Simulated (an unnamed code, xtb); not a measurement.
One start relaxed at several levels (xtb for GFN2-xTB, else the unnamed code in def2-TZVP; the unnamed code runs restricted): C6H6 (intended: SMILES C12C3C1C4C2C34), flat, all ring bonds of one length.

```xyz
12

C      0.7162    -0.6486     0.2952
C     -0.6406    -0.4024     0.6694
C      0.1031    -1.4358     1.3179
C     -0.1029     1.4360    -1.3181
C      0.6408     0.4025    -0.6696
C     -0.7160     0.6487    -0.2954
H      1.7493    -1.0446     0.2084
H     -1.6450    -0.4291     1.1449
H      0.1618    -2.2538     2.0687
H     -0.1615     2.2524    -2.0675
H      1.6454     0.4292    -1.1453
H     -1.7507     1.0453    -0.2085
```
Charge 0, spin multiplicity 1.

Bonds are judged by distance (1.2 times the sum of covalent radii, 1.32 for bridging hydrogen, 1.5 where pieces are held stiffly; atoms across a flat four-ring of two O, N, S or halogen bridges, and doubly bridged s-block atoms, are not joined).

```tsv
level	first stationary point	lowering from it (kcal/mol)	final structure	point group	C–C bonds (Å)	C–H bonds (Å)	lowest mode (cm⁻¹)	rough cost (core-s, shared machine)
GFN2-xTB	minimum	0.0	c1ccccc1	D6h	1.385	1.080	368	-
PBE0-D3(BJ)	minimum	0.0	c1ccccc1	D6h	…	…	…	500
```

Estimate the withheld PBE0-D3(BJ) entries.


- PBE0-D3(BJ), C–C bonds (Å): 1.388
- PBE0-D3(BJ), C–H bonds (Å): 1.084
- PBE0-D3(BJ), lowest mode (cm⁻¹): 410

GFN2-xTB: The intended structure (SMILES C12C3C1C4C2C34) lies 70.2 kcal/mol higher at this level.
PBE0-D3(BJ): The intended structure (SMILES C12C3C1C4C2C34) lies 110.0 kcal/mol higher at this level.
